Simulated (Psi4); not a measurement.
# UM06-L/def2-TZVPPD run of NH2 (SMILES [NH2])

Aim: the vertical doublet–quartet gap of NH2 at UM06-L/def2-TZVPPD, from 2 runs. 

Program for the calculation: Psi4 1.11.

**1. The molecule**

NH2 has 3 atoms, charge 0, and is taken as a doublet. SMILES: `[NH2]`. The shape is that of a PBE0-D4/def2-TZVP optimisation.

Bond lengths: N1–H2 1.027 Å, N1–H3 1.027 Å. Angles: H2–N1–H3 103.1°.

**2. A single-point energy at UM06-L/def2-TZVPPD**

calc.in

```
memory 2200 MB

molecule m {
  0 2
  N      0.63700778    -0.37796412     0.31403469
  H      0.24708169     1.52296808     0.30127904
  H     -0.88408947    -1.14498506    -0.61529483
  units bohr
  symmetry c1
  no_reorient
  no_com
}

set {
  basis def2-TZVPPD
  reference uks
  puream true
  e_convergence 1e-09
  d_convergence 1e-08
  scf_type pk
  dft_radial_points 99
  dft_spherical_points 590
  maxiter 100
}

energy('m06-l')
```

Command:

```bash
$ psi4 calc.in calc.out -n 1
```

calc.out:

```text
[...]
  Running in c1 symmetry.
[...]
  Nuclear repulsion =    7.543471866975350
[...]
  Multiplicity = 2
[...]
  Nalpha       = 5
  Nbeta        = 4
[...]
    Number of basis functions: 71
[...]
   @UKS iter   1:   -55.77335772228188   -3.30587e-01   7.49183e-03 ADIIS/DIIS
[...]
   @UKS iter  10:   -55.89473421474300   -2.77822e-12   3.74961e-09 DIIS
[...]
   @S^2 Observed:                7.555119487E-01
[...]
    Orbital Energies [Eh]
    ---------------------
    Alpha Occupied:
       1A    -14.201595     2A     -0.828322     3A     -0.439926
       4A     -0.299312     5A     -0.280023
    Alpha Virtual:
       6A      0.017210     7A      0.084713     8A      0.133691
       9A      0.144221    10A      0.160468    11A      0.181637
      12A      0.194841    13A      0.243419    14A      0.276034
      15A      0.301073    16A      0.326652    17A      0.359247
      18A      0.428700    19A      0.442481    20A      0.533536
      21A      0.547811    22A      0.565441    23A      0.637840
      24A      0.658528    25A      0.755818    26A      0.872341
[...]
  @UKS Final Energy:   -55.89473421474300
   => Energetics <=
    Nuclear Repulsion Energy =              7.5434718669753504
    One-Electron Energy =                 -90.2343960055238057
    Two-Electron Energy =                  34.3965622516123517
    DFT Exchange-Correlation Energy =      -7.6003723278068946
    Empirical Dispersion Energy =           0.0000000000000000
    VV10 Nonlocal Energy =                  0.0000000000000000
    Total Energy =                        -55.8947342147429964
[...]
 Multipole Moments:
 ------------------------------------------------------------------------------------
     Multipole            Electronic (a.u.)      Nuclear  (a.u.)        Total (a.u.)
 ------------------------------------------------------------------------------------
 L = 1.  Multiply by 2.5417464519 to convert [e a0] to [Debye]
 Dipole X            :         -4.3629747            3.8220467           -0.5409281
 Dipole Y            :          2.5887244           -2.2677658            0.3209585
 Dipole Z            :         -2.1508909            1.8842270           -0.2666639
 Magnitude           :                                                    0.6831743
[...]
```

It took 29 s on 1 thread of Intel Xeon at 2.50GHz (Skylake/Cascade Lake), shared host; peak memory 1.1 GiB.

**3. The quartet: energy and gradient at UM06-L/def2-TZVPPD**

input.inp

```
memory 2200 MB

molecule m {
  0 4
  N      0.337090    -0.200010     0.166180
  H      0.130750     0.805920     0.159430
  H     -0.467840    -0.605900    -0.325600
  symmetry c1
  no_reorient
  no_com
}

set reference uks
set puream true
set e_convergence 1e-09
set d_convergence 1e-08
set scf_type pk
set dft_radial_points 99
set dft_spherical_points 590
set maxiter 100

e_tot, wfn = gradient("m06-l/def2-TZVPPD", return_wfn=True)
```

Command:

```bash
$ psi4 input.inp input.out -n 1
```

input.out:

```text
[...]
  Running in c1 symmetry.
[...]
  Nuclear repulsion =    7.543471872528530
[...]
  Multiplicity = 4
[...]
  Nalpha       = 6
  Nbeta        = 3
[...]
    Number of basis functions: 71
[...]
   @UKS iter   1:   -55.58163996699992   -1.38869e-01   3.61188e-03 DIIS/ADIIS
[...]
   @UKS iter  15:   -55.61207656104395   -5.64881e-12   5.27552e-09 DIIS
[...]
   @S^2 Observed:                3.754784861E+00
[...]
    Orbital Energies [Eh]
    ---------------------
    Alpha Occupied:
       1A    -14.404627     2A     -1.005480     3A     -0.593932
       4A     -0.543700     5A     -0.457245     6A     -0.077873
    Alpha Virtual:
       7A     -0.011238     8A      0.037795     9A      0.067644
      10A      0.092384    11A      0.099142    12A      0.133836
      13A      0.190674    14A      0.209364    15A      0.220846
      16A      0.242147    17A      0.297507    18A      0.378625
      19A      0.386415    20A      0.471457    21A      0.494930
      22A      0.505068    23A      0.561638    24A      0.618706
      25A      0.732019    26A      0.837670    27A      0.899125
[...]
  @UKS Final Energy:   -55.61207656104395
   => Energetics <=
    Nuclear Repulsion Energy =              7.5434718725285297
    One-Electron Energy =                 -88.6054453385585248
    Two-Electron Energy =                  32.9142037320457490
    DFT Exchange-Correlation Energy =      -7.4643068270597004
    Empirical Dispersion Energy =           0.0000000000000000
    VV10 Nonlocal Energy =                  0.0000000000000000
    Total Energy =                        -55.6120765610439491
[...]
 Multipole Moments:
 ------------------------------------------------------------------------------------
     Multipole            Electronic (a.u.)      Nuclear  (a.u.)        Total (a.u.)
 ------------------------------------------------------------------------------------
 L = 1.  Multiply by 2.5417464519 to convert [e a0] to [Debye]
 Dipole X            :         -3.3221150            3.8220467            0.4999317
 Dipole Y            :          1.9711137           -2.2677658           -0.2966521
 Dipole Z            :         -1.6377754            1.8842270            0.2464517
 Magnitude           :                                                    0.6314052
[...]
  -Total Gradient:
     Atom            X                  Y                   Z
    ------   -----------------  -----------------  -----------------
       1        0.004138437878    -0.002456935615     0.002039994529
       2       -0.026581971237    -0.056700049007    -0.020894556278
       3        0.022521092937     0.059110977588     0.018892798034
[...]
```

Run time: 44 s. Hardware: 1 thread of Intel Xeon at 2.50GHz (Skylake/Cascade Lake), shared host; peak memory 1.1 GiB.

**4. Outcome**

At UM06-L/def2-TZVPPD:

| quantity | value |
| --- | --- |
| doublet: total energy | -55.89473 Eh |
| doublet: dipole moment | 1.74 D |
| doublet: HOMO energy (highest over α and β) | -7.31 eV |
| doublet: LUMO energy (lowest over α and β) | -3.55 eV |
| doublet: ⟨S²⟩ | 0.756 |
| quartet: total energy | -55.61208 Eh |
| quartet: dipole moment | 1.60 D |
| quartet: HOMO energy (highest over α and β) | -2.12 eV |
| quartet: ⟨S²⟩ | 3.755 |
| quartet: largest force on an atom | 3.395 eV/Å |
| vertical energy of the quartet above the doublet | 7.692 eV |

In words: At this shape the quartet lies 7.69 eV (742 kJ/mol) above the doublet.
